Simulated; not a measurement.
Pulling on the C1–H2 bond in CH3 (SMILES [CH3]) (multiplicity 2 held, fragments rigid). Energies count from the point at 1.079 Å.
Geometry at that point (charge 0, multiplicity 2):
```xyz
4

C      0.0000     0.0000     0.0000
H      1.0691    -0.1456    -0.0023
H     -0.6606    -0.8531     0.0045
H     -0.4085     0.9987    -0.0022
```

U- levels take the lowest unrestricted solution at each point, which mixes spins at long bonds. Active spaces are followed from a long bond inwards. Curves can end on different states.

Cores are frozen in the correlated methods.

Run with an electronic-structure code. Values without a source in brackets are computed.

Give the energy at R = 3.453 Å at the level FIC-MRCISD+Q on CASSCF(3,3)/cc-pVTZ.

485 kJ/mol

Estimate the energy at R = 3.453 Å that U-B3LYP/cc-pVTZ returns for this input.

498 kJ/mol

Predict the energy at R = 3.453 Å from U-SCS-MP2/cc-pVTZ.

493 kJ/mol

Doubts at one or more of the structures used: a spin-contaminated determinant (U-B3LYP/cc-pVTZ, U-SCS-MP2/cc-pVTZ).
